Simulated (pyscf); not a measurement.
Optimised with ωB97X-D3(BJ)/def2-SVP in PySCF.

Task: For the elementary gas-phase step `[GaH2][AsH][GeH3]` + `[H][H]` -> `[GeH3][AsH2]` + `[GaH3]` (singlet surface; As–Ga, H–H broken, As–H, Ga–H formed), what barrier and reaction energy does ωB97M-D3(BJ)/def2-TZVP give, measured from the separated reactants?

Result: ΔE‡ = 29.4 kcal/mol, ΔE = +10.5 kcal/mol. Zero-point energy shifts the barrier by +2.3 kcal/mol. It is a four-centre exchange, with an imaginary mode of 1273i cm⁻¹. On the reactant side the descent ends in a weak complex with H₂, in which the Ga–Ge contact lies inside H₂Ga–AsH–GeH₃, 1.6 kcal/mol under the separated species and 33.0 kcal/mol under the saddle at ωB97X-D3(BJ)/def2-TZVP. On the product side the descent ends in a complex, 6.7 kcal/mol under the separated species and 19.6 kcal/mol under the saddle at ωB97X-D3(BJ)/def2-TZVP. At the saddle there is also a short Ga–H contact that neither side keeps. The H₂Ga–AsH–GeH₃ minimum used here is folded at As, which brings Ga and Ge into close contact; the germanium of GeH₃ has no lone pair, so this is no ordinary dative bond. This is the saddle that the search found; another between the same sides may lie lower. Elements up to Kr have no core potential and no relativistic terms here.
